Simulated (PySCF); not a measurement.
CHF3O.
SMILES: `OC(F)(F)F`

Computed with EOM-IP-CCSD/aug-cc-pVDZ in PySCF, restricted Hartree–Fock reference, 5 core orbitals frozen, non-relativistic, gas phase, PBE0-D3(BJ)/def2-SVP geometry.

Hartree–Fock orbital energies give these Koopmans values (eV): HOMO 15.63, HOMO-1 17.07, HOMO-2 18.01, HOMO-3 18.39, HOMO-4 18.42, HOMO-5 19.03, HOMO-6 19.86, HOMO-7 20.12.

**Question.** What vertical ionisation energies does EOM-IP-CCSD give?

**Answer.** 
```tsv
leading hole (HF orbital)	Koopmans (eV)	EOM-IP-CCSD (eV)	change (eV)	one-hole share
HOMO	15.63	13.60	-2.03	0.95
HOMO-1	17.07	15.10	-1.97	0.95
HOMO-2	18.01	15.39	-2.62	0.95
HOMO-3	18.39	16.08	-2.31	0.95
HOMO-4	18.42	16.11	-2.31	0.95
HOMO-5	19.03	16.98	-2.05	0.95
HOMO-6	19.86	17.30	-2.56	0.95
HOMO-7	20.12	17.65	-2.47	0.95
```

**Question.** Does the order of the lines follow the orbital energies?

**Answer.** Yes, no two lines change places. The corrections run from -2.62 to -1.97 eV, with a mean of -2.29 eV over the 8 lines; no line lies above its Koopmans value. Koopmans values leave out both the relaxation of the orbitals and the change in correlation energy.

**Question.** At what kinetic energies would He I light (21.22 eV) eject these electrons?

**Answer.** 7.62 eV (HOMO), 6.12 eV (HOMO-1), 5.83 eV (HOMO-2), 5.14 eV (HOMO-3), 5.11 eV (HOMO-4), 4.24 eV (HOMO-5), 3.92 eV (HOMO-6), 3.57 eV (HOMO-7).

Lines less than 0.15 eV apart could change places at a higher level. One root was sought for each valence orbital with −ε under 21 eV, eight at most, so deeper holes and satellites are missing; no vibrational structure.

Conformer computed: `[OH:1][C:2]([F:3])([F:4])[F:5]`: H–O1–C2–F3 -61°.

Cost: the PySCF run behind this (6 atoms in its input) needed 24 min of wall time on one thread of Arm Neoverse V1, with a peak memory of 2.7 GiB. The host was shared, so the time is rough.
